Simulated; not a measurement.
Input for the program: R-B3LYP/def2-TZVPPD on CH4O (SMILES CO). Files ending in .json are basis or fitting sets from the Basis Set Exchange.

Input:
```yaml
crystal:
  periodic: [false, false, false]
  atoms:
    - {symbol: C, position_ang: [-0.58144646, 0.18713461, -0.74374357]}
    - {symbol: O, position_ang: [0.25250727, -0.73879965, -0.07729619]}
    - {symbol: H, position_ang: [-1.63438706, 0.08617769, -0.45137679]}
    - {symbol: H, position_ang: [-0.50569756, -0.01386227, -1.81302957]}
    - {symbol: H, position_ang: [-0.27434364, 1.22616870, -0.56933294]}
    - {symbol: H, position_ang: [0.19255585, -0.56495809, 0.87279264]}
basis:
  gaussian:
    orbitals: def2-TZVPPD.json
hamiltonian:
  xc: {name: B3LYP}
scf: {lower_state_search: off}
```

It printed:

```
WARN dft: RAYON_NUM_THREADS=1 ignored (pool sized by the plan → 1); use --threads N
Functional definition: B3LYP
these checks for a lower state are left out or cut short: stability, starts, cluster_reference, orbital_swaps, neighbouring_geometries, increment
integrals: 0.03 GiB planned
594 factors; their error is unknown
mean field: 0.42 GiB planned
mean field evaluation 1: about -3145.0844 eV, gradient 5.3e1 eV
mean field evaluation 2: about -3137.3286 eV, gradient 8.4e1 eV
mean field evaluation 4: about -3150.5249 eV, gradient 3.8e0 eV
mean field evaluation 8: about -3150.5429 eV, gradient 3.4e-2 eV
mean field -3150.54293941 eV, -115.7803175087 hartree, gradient 5.2e-6 eV, S^2 0.000000; 0 other end points of the search recorded, 0 dependent functions left out
reference -3150.54316146 eV, -115.7803256688 hartree; 9, 9 occupied and 136, 136 virtual orbitals, 594 factors
Total energy: -3150.54316146 eV, -115.7803256688 hartree
Checks for a lower state left out: stability, starts, cluster_reference, orbital_swaps, neighbouring_geometries, increment
```

The calculation finished and met its thresholds.

Cost: about 1.4 core-seconds (a rough figure).
